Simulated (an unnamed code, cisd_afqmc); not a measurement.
Species: Ga, charge 0, doublet.

Property: electron affinity (Ga- (triplet) against Ga (doublet)), in eV. Open shells are spin-unrestricted; no spin-orbit coupling. Correlated methods leave the cores frozen (noble-gas shells, and filled d and f shells in the p block). No relativity. The Monte Carlo rows (phaseless AFQMC, CISD trial, step 0.005/hartree) carry one-sigma bars that omit the constraint's bias. Outlying blocks are dropped, and bars are widened where a walk drifts. Over all cases where full CI ran beside it in this data, AFQMC minus full CI had a median of +0.1 mEh and passed +0.4 mEh in a tenth of the cases. CBS(X,Y): correlation extrapolated as X^-3, Hartree-Fock from the larger set. A bracket is a step between two methods taken in the basis named. Double hybrids freeze cores in their MP2 part. Full CI freezes restricted core orbitals, also for open shells; the composite that ends in it estimates full CI at the basis-set limit. For partners of very few electrons the exact lower level stands in for a higher one. def2-TZVPD holds few diffuse functions, which lowers the functionals' binding of the extra electron.

Measured: 0.30 eV (pymatgen's periodic table).

```csv
level,program,electron affinity (eV),error against that value
wB97X-V/def2-TZVPD,unnamed code,-0.20,-0.50
wB97M-V/def2-TZVPD,unnamed code,-0.19,-0.49
B2PLYP/def2-TZVPD,unnamed code,-0.19,-0.49
B2GP-PLYP/def2-TZVPD,unnamed code,-0.17,-0.47
MP2/aug-cc-pVDZ,unnamed code,0.24,-0.06
"MP2/CBS(aug-cc-pVTZ,aug-cc-pVQZ)",unnamed code,0.31,0.01
CCSD(T)/aug-cc-pVDZ,unnamed code,0.29,-0.01
CCSDT(Q)/aug-cc-pVTZ,unnamed code,0.35,0.05
"CCSD(T)/CBS(aug-cc-pVTZ,aug-cc-pVQZ) + [AFQMC/CISD - CCSD(T)]/aug-cc-pVDZ",unnamed code + cisd_afqmc,0.37 ± 0.01,0.07
"CCSD(T)/CBS(aug-cc-pVTZ,aug-cc-pVQZ) + [AFQMC/CISD - CCSD(T)]/aug-cc-pVQZ",unnamed code + cisd_afqmc,0.37 ± 0.01,0.07
"CCSD(T)/CBS(aug-cc-pVTZ,aug-cc-pVQZ) + [CCSDT(Q) - CCSD(T)]/aug-cc-pVQZ + [FCI - CCSDT(Q)]/aug-cc-pVTZ",unnamed code,0.38,0.08
```

The unnamed code is a program for electronic structure.
